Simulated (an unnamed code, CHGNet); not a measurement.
## How the volume per atom of wurtzite BeO moves with the method

No measured value is used here.

```csv
level (code),value (Å³/atom)
CHGNet-r²SCAN,6.89
LDA (unnamed code),___
PBE (unnamed code),___
rVV10 (unnamed code),7.04
r²SCAN (unnamed code),6.85
r²SCAN-D4 (unnamed code),6.79
r²SCAN+rVV10 (unnamed code),6.82
HSE06 (unnamed code),6.81
```

Q: Some entries are withheld; supply them.

A: 
- LDA (unnamed code), value (Å³/atom): 6.65
- PBE (unnamed code), value (Å³/atom): 7.01

r²SCAN-D4: a distance lies near a switch of the dispersion term, which can move the cell. Cutoffs and k meshes differ between the levels. The unnamed code's density-functional and Hartree–Fock values are scalar-relativistic unless marked +SOC, with PAW data made under PBE.

Machine-learned potentials (CHGNet-r²SCAN) are trained on DFT data: a solid inside that data is no test of them.
